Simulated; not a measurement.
**How the interlayer binding energy of 1T (CdI2-type) ZrSe2 moves with the method**

No measured value is used here.

| level (code) | value (meV/Å²) | cell (Å³/atom) |
|---|---|---|
| LDA | 15.6 | 23.42 |
| PBE | 1.0 | 28.62 |
| PBEsol | 5.9 | 24.60 |
| PBE-D3(BJ) | 28.7 | 24.29 |
| PBE-D4 | 20.6 | 24.88 |
| rVV10 | 24.4 | 26.02 |
| HSE06-D3(BJ) | 40.7 | 24.29 |
| PBE0-D3(BJ) | 32.7 | 24.29 |

LDA, PBE, PBEsol: the cell comes from a level without a dispersion term, which matters for the spacing of layers, chains or molecules. Values are at the level's own equilibrium cell; HSE06-D3(BJ) at the PBE-D3(BJ) cell; PBE0-D3(BJ) at the PBE-D3(BJ) cell. The program's density-functional and Hartree–Fock values are scalar-relativistic unless marked +SOC, with PAW data made under PBE.

The program is an electronic-structure code.
